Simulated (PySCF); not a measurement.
# Unknown compound

The spectra below were simulated for a compound C4H4F2.

¹H NMR (400 MHz, computed): δ 5.19 (m, 4H).

¹³C{¹H} NMR (computed): δ 86.4 (C, m), 72.8 (CH2, m).

Rapidly exchanging positions averaged, a single conformation, non-relativistic Hamiltonian, no solvent. Geometry from PBE0-D3(BJ)/def2-SVP; couplings computed with B3LYP/pcJ-1 (spin–dipole term only in couplings to heteroatoms); GIAO KT3/pcSseg-2 shieldings; PySCF 2.14.0 with density-fitted response routines.

δ = σ(ref) − σ, references computed at the same level: ¹H and ¹³C vs TMS.

Question: Choose the structure that fits.
A. FCC#CCF
B. FC1(F)C=CC1
C. FC1=CC[C@H]1F
D. C#CC(C)(F)F
E. CC1=CC1(F)F

Answer: A. 

Rings plus π bonds: 2 (no ring in the answer). 2 carbon signals for 4 carbons: some carbons are equivalent by symmetry or fast rotation. Carbon types of the structure: 2 × C, 2 × CH2, which accounts for all hydrogens. δC 86.4: alkyne carbon; the triple bond shields along its axis, which puts it between sp3 and sp2 carbons. δC 72.8: propargylic sp3 CH2 bonded to F; the inductive effect lowers its shielding. δH 5.19: hydrogen on a propargylic sp3 CH2 bonded to F; its carbon carries F, hence the downfield position.

The others: C#CC(C)(F)F would give 4 carbon signals, not 2; FC1=CC[C@H]1F would give 4 carbon signals, not 2; CC1=CC1(F)F would give 4 carbon signals, not 2; FC1(F)C=CC1 would give 4 carbon signals, not 2.

C–F couplings over four or more bonds (about 3 Hz to the para carbon of a fluoroarene) are left out. Common functionals overestimate the size of one-bond C–F couplings by tens of Hz; these are unscaled. Splittings below 1 Hz are ignored in the labels, and close J values are merged. Couplings among chemically equivalent protons are left out too, so labels in AA′BB′ or AA′XX′ sets are apparent multiplicities. Shifts are as computed, not scaled to solution data. Of 1309 compounds with measured shifts, 239 miss one by over three times the rms of a fit or turn the order of signals round; such compounds aren't used in these exercises.

Wall times with 10 atoms in the input: B3LYP/pcJ-1 indirect spin-spin coupling, 52 s; KT3/pcSseg-2 NMR shielding (5 runs), 62 s to 2 min each. They ran on one thread of Arm Neoverse N1 or Intel Xeon at 2.5 GHz. The times give a sense of scale, and aren't a controlled comparison. The hosts were shared with other jobs.
